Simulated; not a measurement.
# C5H10O (SMILES OC1CCCC1) at MP2/6-31G(d) (spherical functions)

Aim: the energy change on altering one bond length of C5H10O at MP2/6-31G* (spherical functions), from 2 runs. 

Program for the calculation: unnamed code.

56 further runs of the same task are left out: 56 set aside as unsound or not needed. Runs told in other sessions of the task aren't counted.

## Step 1: The molecule

C5H10O has 16 atoms, charge 0, and is taken as a singlet. As SMILES, `OC1CCCC1`. Geometry: relaxed at PBE0-D4/def2-TZVP. This is one conformer, not always the lowest.

Bond lengths: O1–C2 1.419 Å, C2–C3 1.539 Å, C3–C4 1.544 Å, C4–C5 1.532 Å, C2–C6 1.526 Å, C5–C6 1.525 Å, O1–H7 0.961 Å, C2–H8 1.091 Å, C3–H9 1.092 Å, C3–H10 1.092 Å, C4–H11 1.092 Å, C4–H12 1.093 Å, C5–H13 1.097 Å, C5–H14 1.091 Å, C6–H15 1.096 Å, C6–H16 1.091 Å. Some angles: O1–C2–C3 112.4°, O1–C2–C6 111.9°, C3–C2–C6 104.0°, C2–C3–C4 106.5°, C3–C4–C5 105.4°, C4–C5–C6 103.2°, C2–C6–C5 103.3°, O1–C2–H8 104.4°, C3–C2–H8 112.1°, C6–C2–H8 112.3°.

## Step 2: The energy at MP2/6-31G(d) (spherical functions)

The input, molecule.yaml:

```yaml
basis:
  gaussian: {orbitals: 6-31G_st_-spherical.json}
crystal:
  periodic: [false, false, false]
  atoms:
    - symbol: O
      position_ang: [0.395280, 2.037580, 0.510240]
    - symbol: C
      position_ang: [0.339420, 0.684520, 0.932600]
    - symbol: C
      position_ang: [1.267900, -0.226220, 0.110430]
    - symbol: C
      position_ang: [0.367510, -0.975980, -0.894860]
    - symbol: C
      position_ang: [-1.024560, -0.356480, -0.734960]
    - symbol: C
      position_ang: [-1.046780, 0.080720, 0.725460]
    - symbol: H
      position_ang: [0.157330, 2.074940, -0.420280]
    - symbol: H
      position_ang: [0.623740, 0.716690, 1.985710]
    - symbol: H
      position_ang: [2.030600, 0.385540, -0.375750]
    - symbol: H
      position_ang: [1.796190, -0.926660, 0.761020]
    - symbol: H
      position_ang: [0.737580, -0.915300, -1.920000]
    - symbol: H
      position_ang: [0.324400, -2.038130, -0.639810]
    - symbol: H
      position_ang: [-1.139870, 0.513970, -1.392260]
    - symbol: H
      position_ang: [-1.830240, -1.045770, -0.993960]
    - symbol: H
      position_ang: [-1.160320, -0.798390, 1.369600]
    - symbol: H
      position_ang: [-1.838180, 0.788950, 0.976830]
magnetization: {spin_polarized: false, initial_magnetization: 0}
correlation: {method: mp2, frozen_orbitals: {C: 1, H: 0, O: 1}}
accuracy: high
```

The basis set 6-31G* is read from a file made from the Basis Set Exchange's data (not shown).

Started as:

```bash
dft run molecule.yaml --threads 1 --pin off --max-ram 3480MiB --events-out events.jsonl --progress --plain --runs-dir runs
```

Standard output:

```text
Warning: RAYON_NUM_THREADS=1 ignored (pool sized by the plan → 1); use --threads N
Functional definition: HF
  name "HF"
  exchange = exact_x
  correlation = 0
2701 factors; integrals over basis functions are off by at most 3.6e-9 eV
mean field evaluation 1: about -7343.8711 eV, gradient 3.7e1 eV
mean field evaluation 2: about -7343.8704 eV, gradient 3.7e1 eV
mean field evaluation 4: about -7347.3195 eV, gradient 4.3e0 eV
mean field evaluation 8: about -7347.3688 eV, gradient 1.3e-4 eV
mean field -7347.36877364 eV, -270.0108222060 hartree, gradient 1.7e-8 eV, S^2 0.000000; 0 other end points of the search recorded, 0 dependent functions left out
6 core orbitals not correlated: weight in the atoms' cores, before any rotation towards them, 1.000 or more for the frozen orbitals, at most 0.000 for the correlated occupied ones
reference -7347.36877364 eV, -270.0108222060 hartree; 18, 18 occupied and 80, 80 virtual orbitals, 2701 factors
second order -22.39667942 eV of doubles, -0.00000000 eV of singles
Total energy: -7369.76545307 eV, -270.8338849938 hartree
```

Run time: 6.9 s. Hardware: 1 thread of Intel Xeon Platinum 8488C (Sapphire Rapids), shared host; peak memory 0.39 GiB.

## Step 3: The distorted shape

The input, molecule.yaml:

```yaml
crystal:
  periodic: [false, false, false]
  atoms:
    - {symbol: O, position_ang: [0.514259, 2.018899, 0.975517]}
    - {symbol: C, position_ang: [0.458399, 0.665839, 1.397877]}
    - {symbol: C, position_ang: [1.386879, -0.244901, 0.575707]}
    - {symbol: C, position_ang: [0.486489, -0.994661, -0.429583]}
    - {symbol: C, position_ang: [-0.905581, -0.375161, -0.269683]}
    - {symbol: C, position_ang: [-0.927801, 0.062039, 1.190737]}
    - {symbol: H, position_ang: [0.157330, 2.074940, -0.420280]}
    - {symbol: H, position_ang: [0.742719, 0.698009, 2.450987]}
    - {symbol: H, position_ang: [2.149579, 0.366859, 0.089527]}
    - {symbol: H, position_ang: [1.915169, -0.945341, 1.226297]}
    - {symbol: H, position_ang: [0.856559, -0.933981, -1.454723]}
    - {symbol: H, position_ang: [0.443379, -2.056811, -0.174533]}
    - {symbol: H, position_ang: [-1.020891, 0.495289, -0.926983]}
    - {symbol: H, position_ang: [-1.711261, -1.064451, -0.528683]}
    - {symbol: H, position_ang: [-1.041341, -0.817071, 1.834877]}
    - {symbol: H, position_ang: [-1.719201, 0.770269, 1.442107]}
basis:
  gaussian:
    orbitals: 6-31G_st_-spherical.json
correlation:
  method: mp2
  frozen_orbitals: {C: 1, H: 0, O: 1}
accuracy: high
```

The basis set 6-31G* is read from a file made from the Basis Set Exchange's data (not shown).

Started as:

```bash
dft run molecule.yaml --threads 1 --pin off --max-ram 3480MiB --events-out events.jsonl --progress --plain --runs-dir runs
```

Standard output:

```text
Warning: RAYON_NUM_THREADS=1 ignored (pool sized by the plan → 1); use --threads N
[... 4 set-up lines as earlier in the session ...]
2709 factors; integrals over basis functions are off by at most 3.2e-9 eV
mean field evaluation 1: about -7340.3187 eV, gradient 3.8e1 eV
mean field evaluation 2: about -7340.3176 eV, gradient 3.8e1 eV
mean field evaluation 4: about -7344.4943 eV, gradient 5.1e0 eV
mean field evaluation 8: about -7344.5943 eV, gradient 5.1e-1 eV
mean field -7344.59622707 eV, -269.9089329989 hartree, gradient 1.6e-8 eV, S^2 0.000000; 0 other end points of the search recorded, 0 dependent functions left out; unrestricted orbitals would lower it
mean field evaluation 16: about -7344.6939 eV, gradient 3.4e0 eV
6 core orbitals not correlated: weight in the atoms' cores, before any rotation towards them, 1.000 or more for the frozen orbitals, at most 0.000 for the correlated occupied ones
reference -7344.59622707 eV, -269.9089329989 hartree; 18, 18 occupied and 80, 80 virtual orbitals, 2709 factors
second order -23.04575223 eV of doubles, -0.00000000 eV of singles
Total energy: -7367.64197930 eV, -270.7558487723 hartree
```

Run time: 7.5 s. Hardware: 1 thread of Intel Xeon Platinum 8488C (Sapphire Rapids), shared host; peak memory 0.39 GiB.

## Step 4: Outcome

Level: MP2/6-31G* (spherical functions), 6 core orbitals frozen.

| quantity | value |
| --- | --- |
| first shape: total energy | -270.83388 Eh |
| first shape: correlation energy (6 core orbitals frozen) | -823.1 mEh |
| distorted shape: total energy | -270.75585 Eh |
| distorted shape: correlation energy (6 core orbitals frozen) | -846.9 mEh |
| energy change with the O1–H7 bond stretched from 0.961 to 1.442 Å | 2.123 eV |

In words: One bond (distorted shape) is far stretched, which a spin-restricted single reference describes badly; perturbation theory on it can break down and give far too much correlation. With the O1–H7 bond stretched from 0.961 to 1.442 Å the energy rises by 2.12 eV (49 kcal/mol). The first shape isn't relaxed at this level, so the change isn't measured from a minimum. A restricted reference can't describe the breaking bond well at this length. The restricted solution (distorted shape) is unstable to spin breaking: an unrestricted one lies lower.
